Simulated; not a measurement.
Method: r2SCAN-D4/def2-TZVPD. No frequencies were computed at this level.

Input:
```yaml
crystal:
  periodic: [false, false, false]
  atoms:
    - { symbol: C, position_ang: [-1.026695, -0.071424, 0.060268] }
    - { symbol: O, position_ang: [0.221303, -0.756691, -0.013107] }
    - { symbol: C, position_ang: [1.300864, 0.002524, -0.077009] }
    - { symbol: O, position_ang: [1.331277, 1.19683, -0.078404] }
    - { symbol: H, position_ang: [-1.794786, -0.838538, 0.105733] }
    - { symbol: H, position_ang: [-1.162938, 0.557893, -0.821115] }
    - { symbol: H, position_ang: [-1.058527, 0.558352, 0.951223] }
    - { symbol: H, position_ang: [2.189504, -0.648948, -0.127588] }
basis:
  gaussian: { orbitals: def2-tzvpd }
hamiltonian:
  xc: r2scan
  dispersion: d4
relax:
  max_steps: 150
```

Output:

```
Functional definition: r2SCAN
920 factors; their error is unknown
mean field evaluation 1: about -6225.8989 eV, gradient 6.0e1 eV
mean field evaluation 2: about -6214.5958 eV, gradient 9.7e1 eV
mean field evaluation 4: about -6232.3976 eV, gradient 8.2e0 eV
mean field evaluation 8: about -6232.5196 eV, gradient 2.5e-1 eV
mean field evaluation 16: about -6232.4877 eV, gradient 3.0e-4 eV
mean field -6232.48766758 eV, -229.0396972518 hartree, gradient 5.7e-5 eV, S^2 0.000000; 0 other end points of the search recorded, 0 dependent functions left out
reference -6232.48768395 eV, -229.0396978532 hartree; 16, 16 occupied and 174, 174 virtual orbitals, 920 factors
relax step   1: F+E_penalty+E_count = -6232.51309156 eV  Δ(F+E_penalty+E_count) = +0.000e0 eV  max|allowed force component| = 7.157e-1 eV/Å  Δτ_max = 0.0000 Å  (29 SCF iters, accepted)
these checks for a lower state are left out or cut short: starts, cluster_reference, orbital_swaps, neighbouring_geometries, increment
920 factors; their error is unknown
mean field -6232.49823505 eV, -229.0400855990 hartree, gradient 1.9e-5 eV, S^2 0.000000; 0 other end points of the search recorded, 0 dependent functions left out
reference -6232.49825145 eV, -229.0400862016 hartree; 16, 16 occupied and 174, 174 virtual orbitals, 920 factors
relax step   2: F+E_penalty+E_count = -6232.52365182 eV  Δ(F+E_penalty+E_count) = -1.056e-2 eV  max|allowed force component| = 3.644e-1 eV/Å  Δτ_max = 0.0109 Å  (34 SCF iters, accepted)
these checks for a lower state are left out or cut short: starts, cluster_reference, orbital_swaps, neighbouring_geometries, increment
920 factors; their error is unknown
mean field evaluation 32: about -6232.4970 eV, gradient 1.9e-5 eV
mean field -6232.49703180 eV, -229.0400413805 hartree, gradient 1.9e-5 eV, S^2 0.000000; 0 other end points of the search recorded, 0 dependent functions left out
reference -6232.49704822 eV, -229.0400419839 hartree; 16, 16 occupied and 174, 174 virtual orbitals, 920 factors
relax step   3: F+E_penalty+E_count = -6232.52244597 eV  Δ(F+E_penalty+E_count) = +1.206e-3 eV  max|allowed force component| = 3.934e-1 eV/Å  Δτ_max = 0.0220 Å  (33 SCF iters, rejected (line search))
these checks for a lower state are left out or cut short: starts, cluster_reference, orbital_swaps, neighbouring_geometries, increment
920 factors; their error is unknown
mean field -6232.50160057 eV, -229.0402092798 hartree, gradient 1.9e-5 eV, S^2 0.000000; 0 other end points of the search recorded, 0 dependent functions left out
reference -6232.50161699 eV, -229.0402098830 hartree; 16, 16 occupied and 174, 174 virtual orbitals, 920 factors
relax step   4: F+E_penalty+E_count = -6232.52701459 eV  Δ(F+E_penalty+E_count) = -3.363e-3 eV  max|allowed force component| = 8.964e-2 eV/Å  Δτ_max = 0.0109 Å  (34 SCF iters, accepted)
these checks for a lower state are left out or cut short: starts, cluster_reference, orbital_swaps, neighbouring_geometries, increment
920 factors; their error is unknown
mean field -6232.50181979 eV, -229.0402173360 hartree, gradient 1.9e-5 eV, S^2 0.000000; 0 other end points of the search recorded, 0 dependent functions left out
reference -6232.50183620 eV, -229.0402179389 hartree; 16, 16 occupied and 174, 174 virtual orbitals, 920 factors
relax step   5: F+E_penalty+E_count = -6232.52723986 eV  Δ(F+E_penalty+E_count) = -2.253e-4 eV  max|allowed force component| = 1.932e-2 eV/Å  Δτ_max = 0.0071 Å  (34 SCF iters, accepted)
these checks for a lower state are left out or cut short: starts, cluster_reference, orbital_swaps, neighbouring_geometries, increment
920 factors; their error is unknown
mean field -6232.50183816 eV, -229.0402180109 hartree, gradient 1.9e-5 eV, S^2 0.000000; 0 other end points of the search recorded, 0 dependent functions left out
reference -6232.50185456 eV, -229.0402186138 hartree; 16, 16 occupied and 174, 174 virtual orbitals, 920 factors
relax step   6: F+E_penalty+E_count = -6232.52725810 eV  Δ(F+E_penalty+E_count) = -1.824e-5 eV  max|allowed force component| = 5.375e-3 eV/Å  Δτ_max = 0.0011 Å  (35 SCF iters, accepted)
920 factors; their error is unknown
mean field evaluation 64: about -6232.4075 eV, gradient 8.4e0 eV
mean field -6232.50183816 eV, -229.0402180109 hartree, gradient 1.9e-5 eV, S^2 0.000000; 1 other end points of the search recorded, 0 dependent functions left out
reference -6232.50185456 eV, -229.0402186138 hartree; 16, 16 occupied and 174, 174 virtual orbitals, 920 factors
Total energy: -6232.52727450 eV, -229.0411527793 hartree
Atom 0 at    -1.030197    -0.066107     0.060487 Å, force     0.001190     0.000900    -0.000187 eV/Å
Atom 1 at     0.219382    -0.780950    -0.012619 Å, force    -0.004115    -0.003991     0.000380 eV/Å
Atom 2 at     1.306967    -0.002399    -0.076706 Å, force    -0.002592     0.005375     0.000101 eV/Å
Atom 3 at     1.309889     1.198375    -0.077306 Å, force     0.002704     0.000154    -0.000120 eV/Å
Atom 4 at    -1.800542    -0.831177     0.105934 Å, force     0.001231    -0.000538    -0.000090 eV/Å
Atom 5 at    -1.155522     0.561372    -0.822436 Å, force     0.000501    -0.000508     0.000482 eV/Å
Atom 6 at    -1.051433     0.561936     0.951609 Å, force     0.000559    -0.000523    -0.000519 eV/Å
Atom 7 at     2.201459    -0.641052    -0.128962 Å, force     0.000522    -0.000867    -0.000047 eV/Å
Dipole moment:    -0.262119    -0.300641     0.015499 e Å
```

Cost: very roughly 40 core-seconds.
